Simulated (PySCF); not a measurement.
A species of formula C4H6F2 has this rotational fingerprint, computed with PBE0-D3(BJ)/def2-SVP geometry optimisation, gas phase in PySCF 2.14.0:

```
Rotational constants : A = 3859, B = 3410, C = 1852 MHz
Dipole components    : |μa| = 0.10 D, |μb| = 0.01 D, |μc| = 0.03 D
Inertial defect      : -6.35 u·Å²
κ                    : 0.55
```

Problem. Which candidate fits, each taken in the one conformer that was computed?
A. `[CH3:1]/[CH:2]=[CH:3]\[CH:4]([F:5])[F:6]` with C2–C3–C4–F5 70°
B. `[CH2:1]=[CH:2][CH2:3][CH:4]([F:5])[F:6]` with C1–C2–C3–C4 -122°, C2–C3–C4–F5 -60°
C. `[CH3:1][CH2:2][CH:3]=[C:4]([F:5])[F:6]` with C1–C2–C3–C4 -118°
D. `[F:1][CH2:2][C:3]1([F:4])[CH2:5][CH2:6]1` with F1–C2–C3–F4 180°
E. `[CH3:1]/[CH:2]=[C:3](/[F:4])[CH2:5][F:6]` with C2–C3–C5–F6 -1°

Solution. E. It is C/C=C(/F)CF, an asymmetric top. The candidates at the same level (rigid rotor, commonest isotopes):

```
     SMILES  A (MHz)  B (MHz)  C (MHz)  μa (D)  μb (D)  μc (D)  Δ (u·Å²)  point group                        rotor
C/C=C(/F)CF     3859     3410     1852    0.10    0.01    0.03     -6.35      near Cs               asymmetric top
 FCC1(F)CC1     5351     3162     2400    0.06    0.11    0.00    -43.70           Cs               asymmetric top
C/C=C\C(F)F     6976     2240     1867    2.36    0.56    0.74    -27.38           C1               asymmetric top
  CCC=C(F)F     7946     1885     1659    1.34    0.35    0.26    -26.98           C1  near-prolate asymmetric top
  C=CCC(F)F     8086     1950     1676    1.69    0.63    0.47    -20.05           C1  near-prolate asymmetric top
```

`CCC=C(F)F` has A 106 % too high; `C/C=C\C(F)F` has A 81 % too high; `FCC1(F)CC1` has A 39 % too high; `C=CCC(F)F` has A 110 % too high. No structure here is proved a minimum.

Timing: 5 timed runs behind this (PBE0-D3(BJ)/def2-SVP geometry optimisation; inputs of 12 atoms) needed 31 to 87 s of wall time each (median 49 s), on one thread of various Arm Neoverse and Intel Xeon processors (where recorded). Some hosts were shared with other jobs.
